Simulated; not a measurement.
## Relative energies of C2H4O2S isomers

3 of its isomers, all singlets with charge 0: A = `CSC(=O)O`; B = `O=S1(=O)CC1`; C = `SC1OCO1`.

Shapes, held fixed at every level: PBE0-D4/def2-TZVP. Flexible molecules stand in one conformer, not always the lowest. Programs: an electronic-structure code.

Electronic energies in kJ/mol, without zero-point or thermal terms.

(1) Which isomer should be the most stable, and roughly by how much?

Answers

(1) A < C < B in rising energy, over a span of 233 kJ/mol, by CCSD(T)/CBS estimate. All levels agree on that. The B − A difference spans +213.7 to +405.5 kJ/mol over the levels. The CBS estimate extrapolates MP2 from def2-TZVPP and def2-QZVPP and adds CCSD(T) − MP2 in the triple-zeta set, cores frozen.

```csv
level,kind,B − A,C − A
HF/def2-TZVPP,Hartree–Fock,+289.4,+197.1
SPW92/def2-TZVPP,LDA,+213.7,+197.7
PBE-D4/def2-TZVPP,GGA,+228.0,+209.8
BHLYP-D4/def2-TZVPP,global hybrid,+259.6,+202.7
wB97X-V/def2-TZVPP,range-separated hybrid,+237.8,+192.4
MP2/def2-SVP,perturbation theory,+405.5,+215.3
CCSD(T)/CBS estimate,coupled cluster or CI,+233.1,+200.1
```

Cost: 21 of the runs behind this (inputs of 9 atoms) took 1.3 s to 3.3 min of wall time each (median 4.7 s), on 2 threads of various AMD EPYC and Arm Neoverse processors, plus one NVIDIA H100 GPU for 2 of the runs. The hosts and some GPUs were shared, so the times are rough. The program was a development build.
